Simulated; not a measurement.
Input file:

```yaml
crystal:
  periodic: [false, false, false]
  atoms:
    - {symbol: F, position_ang: [0.000000, 1.110576, -0.263599]}
    - {symbol: O, position_ang: [0.000000, 0.000000, 0.626020]}
    - {symbol: F, position_ang: [0.000000, -1.110576, -0.263599]}
basis:
  gaussian: {orbitals: cc-pVQZ}
correlation: {active_space: {ras: {orbitals: [10, 0, 152], electrons: 20, max_holes: 2, max_particles: 2}, fixed_orbitals: true}}
```

```sh
$ dft run in.yaml --threads 1 --pin off --events-out ev --progress --plain --max-ram 3956MiB --backend cpu
```

Output:

```
1034 factors; integrals over basis functions are off by at most 6.8e-4 eV
mean field evaluation 1: about -7441.9265 eV, gradient 3.8e1 eV
mean field evaluation 2: about -7441.9297 eV, gradient 3.8e1 eV
mean field evaluation 4: about -7444.3197 eV, gradient 4.1e0 eV
mean field evaluation 8: about -7444.3749 eV, gradient 5.5e-1 eV
mean field -7444.37680076 eV, -273.5758014482 hartree, gradient 2.8e-6 eV, S^2 0.000000; 0 other end points of the search recorded, 0 dependent functions left out
reference -7444.37680076 eV, -273.5758014482 hartree; 13, 13 occupied and 152, 152 virtual orbitals, 1034 factors
Error: with vectors over 843739 determinants and the model space of their search the run needs 12.12 GiB of the host's memory, and 3.86 GiB are given
refused for memory
```

The run gave no result to rely on (out of memory).

Ran on 1 thread of AMD EPYC 7R13, shared host: 11 s wall, 1.7 GiB peak host memory.
